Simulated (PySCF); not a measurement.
# singlet [CClF2]+: levels of theory compared

Wanted: a comparison of 6 runs (B3LYP/STO-6G, r2SCAN/STO-6G, MP2/STO-6G, CCSDT(Q)/STO-6G, CCSDT/STO-6G, CCSD(T)/STO-6G) of singlet [CClF2]+. The job is set up through a Python script.

Program for the calculation: PySCF 2.14.0.

3 further runs of the same task are left out: 3 set aside as unsound or not needed.

**1. The system as given**

The species is [CClF2]+ (4 atoms), meant as a singlet with charge +1. As SMILES of the parent species, `F[C](F)Cl`. Geometry: relaxed at PBE0-D4/def2-TZVP. That shape belongs to the parent species and isn't relaxed for this state.

Bond lengths: F1–C2 1.315 Å, C2–F3 1.315 Å, C2–Cl4 1.719 Å. Angles: F1–C2–F3 110.6°, F1–C2–Cl4 114.1°, F3–C2–Cl4 114.1°.

**2. The energy at B3LYP/STO-6G (run 1)**

Contents of job.py:

```python
from pyscf import gto, dft

molecule = gto.M(
    atom='F 0.026200 0.169300 1.294600; C -0.230600 -0.190200 0.056400; F 0.573000 -1.160700 -0.318600; Cl -0.313000 1.121200 -1.052700',
    charge=1,
    basis='sto-6g',
    verbose=4,
    max_memory=1860,
)

myscf = dft.RKS(molecule)
myscf.xc = 'b3lyp'
myscf.conv_tol = 1e-10
myscf.grids.level = 5
myscf.kernel()
if not myscf.converged:
    myscf = myscf.newton().run(myscf.mo_coeff, myscf.mo_occ)

energy = myscf.e_tot
print('E = %.10f Eh' % energy)
```

Run with:

```sh
$ OMP_NUM_THREADS=1 python job.py
```

What it wrote:

```text
PySCF version 2.14.0

[... 72 lines left out ...]
converged SCF energy = -694.905037581583
E = -694.9050375816 Eh
```

Wall time 4.2 s (1 thread of Intel Xeon Platinum 8488C (Sapphire Rapids), shared host); peak memory 0.22 GiB.

**3. The energy at r2SCAN/STO-6G (run 2)**

Contents of input.py:

```python
from pyscf import gto, dft

system = gto.M(
    atom=[
    ('F', (0.026200, 0.169300, 1.294600)),
    ('C', (-0.230600, -0.190200, 0.056400)),
    ('F', (0.573000, -1.160700, -0.318600)),
    ('Cl', (-0.313000, 1.121200, -1.052700)),
],
    charge=1,
    max_memory=1860,
    basis='sto-6g',
    verbose=3,
)

mf = dft.RKS(system)
mf.xc = 'r2scan'
mf.conv_tol = 1e-10
mf.grids.level = 5
mf.kernel()
if not mf.converged:
    mf = mf.newton().run(mf.mo_coeff, mf.mo_occ)

etot = mf.e_tot
print('Final energy', etot)
```

Run with:

```sh
$ OMP_NUM_THREADS=1 python input.py
```

What it wrote:

```text
converged SCF energy = -694.875456134885
Final energy -694.8754561348845
```

Run time: 5.1 s. Hardware: 1 thread of Intel Xeon Platinum 8488C (Sapphire Rapids), shared host; peak memory 0.23 GiB.

Runs 3 to 5 aren't shown in full; the table further down has their settings and results.

**4. A single-point energy at CCSD(T)/STO-6G (run 6)**

Contents of job.py:

```python
from pyscf import gto, cc

mol = gto.M(
    atom=[
    ('F', (0.026200, 0.169300, 1.294600)),
    ('C', (-0.230600, -0.190200, 0.056400)),
    ('F', (0.573000, -1.160700, -0.318600)),
    ('Cl', (-0.313000, 1.121200, -1.052700)),
],
    max_memory=1860,
    verbose=3,
    basis='sto-6g',
    charge=1,
)

mf = mol.RHF()
mf.conv_tol = 1e-10
mf.kernel()
if not mf.converged:
    mf = mf.newton().run(mf.mo_coeff, mf.mo_occ)

mycc = cc.CCSD(mf, frozen=8)
mycc.kernel()
e_t = mycc.ccsd_t()
etot = mycc.e_tot + e_t
print(f'total energy: {etot:.8f} hartree')
```

Run with:

```sh
$ OMP_NUM_THREADS=1 python job.py
```

What it wrote:

```text
converged SCF energy = -693.321380589631
E(CCSD) = -693.4865530628346  E_corr = -0.1651724732038139
CCSD(T) correction = -0.0130757600438588
total energy: -693.49962882 hartree
```

It took 0.99 s on 1 thread of Intel Xeon Platinum 8488C (Sapphire Rapids), shared host; peak memory 0.12 GiB.

**5. All runs side by side**

| run | level | integration grid | frozen core orbitals | energy (Eh) | HOMO energy (eV) | LUMO energy (eV) | HOMO–LUMO gap (eV) | wall time |
| --- | --- | --- | --- | --- | --- | --- | --- | --- |
| 1 | B3LYP/STO-6G | 5 | – | -694.905038 | -16.38 | -11.53 | 4.84 | 4.2 s |
| 2 | r2SCAN/STO-6G | 5 | – | -694.875456 | -15.44 | -12.24 | 3.20 | 5.1 s |
| 3 | MP2/STO-6G | – | 8 | -693.465924 | -20.68 | -7.41 | 13.27 | 0.91 s |
| 4 | CCSDT(Q)/STO-6G | – | 8 | -693.502089 | -20.68 | -7.41 | 13.27 | 5.7 s |
| 5 | CCSDT/STO-6G | – | 8 | -693.501444 | -20.68 | -7.41 | 13.27 | 2.2 s |
| 6 | CCSD(T)/STO-6G | – | 8 | -693.499629 | -20.68 | -7.41 | 13.27 | 0.99 s |

**6. Summary of results**

| quantity | value |
| --- | --- |
| run 6: total energy | -693.49963 Eh |
| run 6: HOMO energy (Hartree–Fock orbitals) | -20.68 eV |
| run 6: LUMO energy (Hartree–Fock orbitals) | -7.41 eV |
| run 6: HOMO–LUMO gap (Hartree–Fock orbitals) | 13.27 eV |
| run 6: correlation energy (8 core orbitals frozen) | -178.2 mEh |
| run 6: (T) correction | -13.08 mEh |
| run 6: T1 diagnostic | 0.022 |

In words: Totals of different functionals can't be ranked against each other. In runs 1, 2, 3, 4, 5, 6 the basis is minimal, so the values are rough. All runs together took 19 s, the longest 5.7 s.
